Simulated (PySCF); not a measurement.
Gas-phase reaction: 2 CH2Cl2 + 2 t-C2H2Cl2 ⇌ 4 CHCl2 + C2H4

Computed with PySCF and rigid-rotor harmonic-oscillator thermochemistry at 1 bar. † marks an energy on the PBE0/def2-TZVP geometry and frequencies; other levels use their own. CCSD(T) freezes the core. 6-31G* has spherical d functions here. Open shells (unrestricted): CHCl2 (multiplicity 2); the rest are closed-shell singlets. B3LYP is the form with VWN-RPA correlation. CHCl2: computed as isolated molecules; such fragments, hydroxides, amides, oligomers or adducts are transient or little studied in the gas. CCSD(T) isn't extrapolated to the basis-set limit; its ΔH°(298 K) is 580.4 kJ in def2-SVP and 587.7 kJ in def2-TZVPP. The harmonic model lacks anharmonicity and excited electronic states, which grow with temperature; levels with a mode under 35 cm⁻¹ are left out.

ΔH° and ΔS° at 298 K: B3LYP/6-31G* 565 kJ, 221 J/K; B3LYP/def2-TZVP† 533 kJ, 226 J/K; CCSD(T)/def2-TZVPP† 588 kJ, 226 J/K; HF/6-31G* 408 kJ, 222 J/K; HF/def2-TZVP† 392 kJ, 226 J/K.

Question: With the heat capacities included, give log10 K (1 bar) at 500, 1000, 1200, 1400, 2500 K from B3LYP/6-31G*, B3LYP/def2-TZVP†, CCSD(T)/def2-TZVPP†, HF/6-31G*, HF/def2-TZVP†.

Answer: 
```
T (K)  B3LYP/6-31G*  B3LYP/def2-TZVP†  CCSD(T)/def2-TZVPP†  HF/6-31G*  HF/def2-TZVP†
-----  ------------  ----------------  -------------------  ---------  -------------
500           -47.4             -43.8                -49.5      -30.9          -29.0
1000          -17.8             -15.8                -18.7       -9.4           -8.4
1200          -12.9             -11.2                -13.5       -5.9           -5.0
1400           -9.4              -7.9                 -9.9       -3.3           -2.6
2500           -0.2               0.8                 -0.4        3.2            3.7
```
